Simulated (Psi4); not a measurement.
# UPBEsol/pcseg-1 run of CH3BF (SMILES C[B]F)

What is the energy difference between two shapes of CH3BF at UPBEsol/pcseg-1? 

The calculation is run with Psi4 1.11.

1 further run of the same task is left out (it didn't finish).

## (1) The system as given

CH3BF has 6 atoms, charge 0, and is taken as a doublet. As SMILES, `C[B]F`. The coordinates come from a PBE0-D4/def2-TZVP relaxation.

Bond lengths: C1–B2 1.554 Å, B2–F3 1.311 Å, C1–H4 1.094 Å, C1–H5 1.095 Å, C1–H6 1.094 Å. Angles: C1–B2–F3 123.9°, B2–C1–H4 109.5°, B2–C1–H5 112.9°, B2–C1–H6 109.7°, H4–C1–H5 109.3°, H4–C1–H6 105.8°, H5–C1–H6 109.3°.

## (2) The energy at UPBEsol/pcseg-1

job.py reads:

```python
import psi4

psi4.set_memory('1600 MB')
psi4.set_num_threads(1)
psi4.core.set_output_file('run.log', False)

mol = psi4.geometry("""
0 2
C
B 1 1.55435
F 2 1.310692 1 123.93424
H 1 1.094315 2 109.52388 3 -121.2329
H 1 1.094691 4 109.26393 2 -124.14446
H 1 1.094041 4 105.84629 5 -117.63723
units angstrom
""")

psi4.set_options({
    'basis': 'pcseg-1',
    'reference': 'uks',
    'scf_type': 'pk',
})

e_tot, wfn = psi4.energy('pbesol', molecule=mol, return_wfn=True)
print(f'total energy {e_tot:.8f} hartree = {e_tot * 27.211386:.5f} eV')
for k, v in sorted(psi4.core.scalar_variables().items()):
    print(f'{k:45s} {v:18.10f}')
```

Started as:

```bash
$ python job.py
```

run.log:

```text
[...]
  Running in c1 symmetry.
[...]
  Nuclear repulsion =   57.584927489931772
[...]
  Multiplicity = 2
[...]
  Nalpha       = 12
  Nbeta        = 11
[...]
    Number of basis functions: 57
[...]
   @UKS iter   1:  -163.40953812336670   -1.55444e-01   1.44740e-02 ADIIS/DIIS
[...]
   @UKS iter   9:  -163.75729963559479   -5.31978e-09   4.48104e-07 DIIS
[...]
   @S^2 Observed:                7.514024000E-01
[...]
    Orbital Energies [Eh]
    ---------------------
    Alpha Occupied:
       1A    -24.192833     2A     -9.822774     3A     -6.530985
       4A     -1.133158     5A     -0.650869     6A     -0.502457
       7A     -0.422153     8A     -0.421194     9A     -0.377905
      10A     -0.366295    11A     -0.343342    12A     -0.155605
    Alpha Virtual:
      13A     -0.062406    14A      0.043473    15A      0.078785
      16A      0.087553    17A      0.109402    18A      0.176901
      19A      0.255278    20A      0.284968    21A      0.298200
      22A      0.404698    23A      0.416262    24A      0.486670
      25A      0.555629    26A      0.573480    27A      0.578159
[...]
  @UKS Final Energy:  -163.75729963559479
   => Energetics <=
    Nuclear Repulsion Energy =             57.5849274899317720
    One-Electron Energy =                -338.9018571094621848
    Two-Electron Energy =                 137.7712599226305770
    DFT Exchange-Correlation Energy =     -20.2116299386949585
    Empirical Dispersion Energy =           0.0000000000000000
    VV10 Nonlocal Energy =                  0.0000000000000000
    Total Energy =                       -163.7572996355947907
[...]
 Multipole Moments:
 ------------------------------------------------------------------------------------
     Multipole            Electronic (a.u.)      Nuclear  (a.u.)        Total (a.u.)
 ------------------------------------------------------------------------------------
 L = 1.  Multiply by 2.5417464519 to convert [e a0] to [Debye]
 Dipole X            :         -0.0029363            0.0043538            0.0014175
 Dipole Y            :         -1.5126971            1.5258081            0.0131110
 Dipole Z            :          5.3905143           -5.9340941           -0.5435798
 Magnitude           :                                                    0.5437398
[...]
```

The script printed:

```text
total energy -163.75729964 hartree = -4456.06309 eV
CURRENT ENERGY                                   -163.7572996356
CURRENT REFERENCE ENERGY                         -163.7572996356
DD SOLVATION ENERGY                                 0.0000000000
DFT FUNCTIONAL TOTAL ENERGY                      -163.7572996356
DFT TOTAL ENERGY                                 -163.7572996356
DFT VV10 ENERGY                                     0.0000000000
DFT XC ENERGY                                     -20.2116299387
GRID ELECTRONS ALPHA                               11.9999982501
GRID ELECTRONS BETA                                10.9999974795
GRID ELECTRONS TOTAL                               22.9999957296
NUCLEAR REPULSION ENERGY                           57.5849274899
ONE-ELECTRON ENERGY                              -338.9018571095
PCM POLARIZATION ENERGY                             0.0000000000
PE ENERGY                                           0.0000000000
SCF ITERATION ENERGY                             -163.7572996356
SCF ITERATIONS                                      9.0000000000
SCF TOTAL ENERGY                                 -163.7572996356
TWO-ELECTRON ENERGY                               137.7712599226
XC GRID RADIAL POINTS                              75.0000000000
XC GRID SPHERICAL POINTS                          302.0000000000
XC GRID TOTAL POINTS                           130651.0000000000
```

It took 8.4 s on 1 thread of Intel Xeon Platinum 8259CL at 2.50GHz (Skylake/Cascade Lake), shared host; peak memory 0.41 GiB.

## (3) The distorted shape at the same level

input.json reads:

```json
{
 "schema_name": "qcschema_input",
 "schema_version": 1,
 "molecule": {
  "schema_name": "qcschema_molecule",
  "schema_version": 2,
  "symbols": ["C", "B", "F", "H", "H", "H"],
  "geometry": [-0.53693733, 0.62901991, -0.38118799, 0.5176489, -1.96915887, 0.42878831, 2.82966078, -2.33781987, 1.36343929, -2.2940009, 1.06475863, 0.70735661, 0.72494807, 2.15753433, 0.0976875, -1.14230921, 0.50248763, -2.3497157],
  "molecular_charge": 0,
  "molecular_multiplicity": 2
 },
 "driver": "energy",
 "model": {
  "method": "pbesol",
  "basis": "pcseg-1"
 },
 "keywords": {
  "reference": "uks",
  "scf_type": "pk"
 }
}
```

Started as:

```bash
$ psi4 --qcschema input.json -n 1 --memory 1600MB
```

stdout:

```text
[...]
  Running in c1 symmetry.
[...]
  Nuclear repulsion =   57.249068059765285
[...]
  Multiplicity = 2
[...]
  Nalpha       = 12
  Nbeta        = 11
[...]
    Number of basis functions: 57
[...]
   @UKS iter   1:  -163.40822593652155   -1.66436e-01   1.44606e-02 ADIIS/DIIS
[...]
   @UKS iter   9:  -163.75545690855023   -8.15493e-09   5.21991e-07 DIIS
[...]
   @S^2 Observed:                7.514381431E-01
[...]
    Orbital Energies [Eh]
    ---------------------
    Alpha Occupied:
       1A    -24.188245     2A     -9.825012     3A     -6.532278
       4A     -1.122849     5A     -0.653817     6A     -0.496105
       7A     -0.416723     8A     -0.413882     9A     -0.387152
      10A     -0.359922    11A     -0.344326    12A     -0.156678
    Alpha Virtual:
      13A     -0.064918    14A      0.040379    15A      0.077153
      16A      0.085309    17A      0.107890    18A      0.177232
      19A      0.255253    20A      0.283110    21A      0.296061
      22A      0.394442    23A      0.415687    24A      0.484574
      25A      0.556205    26A      0.564607    27A      0.583734
[...]
  @UKS Final Energy:  -163.75545690855023
   => Energetics <=
    Nuclear Repulsion Energy =             57.2490680597652855
    One-Electron Energy =                -338.2785786061011777
    Two-Electron Energy =                 137.4763897102590988
    DFT Exchange-Correlation Energy =     -20.2023360724734502
    Empirical Dispersion Energy =           0.0000000000000000
    VV10 Nonlocal Energy =                  0.0000000000000000
    Total Energy =                       -163.7554569085502294
[...]
 Multipole Moments:
 ------------------------------------------------------------------------------------
     Multipole            Electronic (a.u.)      Nuclear  (a.u.)        Total (a.u.)
 ------------------------------------------------------------------------------------
 L = 1.  Multiply by 2.5417464519 to convert [e a0] to [Debye]
 Dipole X            :          3.2874817           -3.5597707           -0.2722890
 Dipole Y            :         -4.0852889            4.5980060            0.5127171
 Dipole Z            :          1.7838323           -1.9267859           -0.1429536
 Magnitude           :                                                    0.5978761
[...]
```

The result, in JSON:

```text
{
 "driver": "energy",
 "model": {
  "method": "pbesol",
  "basis": "pcseg-1"
 },
 "success": true,
 "return_result": -163.75545690855023,
 "properties": {
  "calcinfo_nbasis": 57,
  "calcinfo_nmo": 57,
  "calcinfo_nalpha": 12,
  "calcinfo_nbeta": 11,
  "calcinfo_natom": 6,
  "nuclear_repulsion_energy": 57.249068059765285,
  "return_energy": -163.75545690855023,
  "scf_one_electron_energy": -338.2785786061012,
  "scf_two_electron_energy": 137.4763897102591,
  "scf_xc_energy": -20.20233607247345,
  "scf_dipole_moment": [-0.2722890242643392, 0.5127170764604703, -0.14295358383221024],
  "scf_total_energy": -163.75545690855023,
  "scf_iterations": 9
 }
}
```

Run time: 8.7 s. Hardware: 1 thread of Intel Xeon Platinum 8259CL at 2.50GHz (Skylake/Cascade Lake), shared host; peak memory 0.41 GiB.

## (4) Summary of results

At UPBEsol/pcseg-1:

| quantity | value |
| --- | --- |
| first shape: total energy | -163.75730 Eh |
| first shape: dipole moment | 1.38 D |
| first shape: HOMO energy (highest over α and β) | -4.23 eV |
| first shape: LUMO energy (lowest over α and β) | -1.98 eV |
| first shape: ⟨S²⟩ | 0.751 |
| distorted shape: total energy | -163.75546 Eh |
| distorted shape: dipole moment | 1.52 D |
| distorted shape: HOMO energy (highest over α and β) | -4.26 eV |
| distorted shape: LUMO energy (lowest over α and β) | -1.99 eV |
| distorted shape: ⟨S²⟩ | 0.751 |
| energy change with the atoms displaced | 0.050 eV |

**Reading.** With the atoms displaced the energy rises by 0.05 eV (4.8 kJ/mol). The first shape isn't relaxed at this level, so the change isn't measured from a minimum.
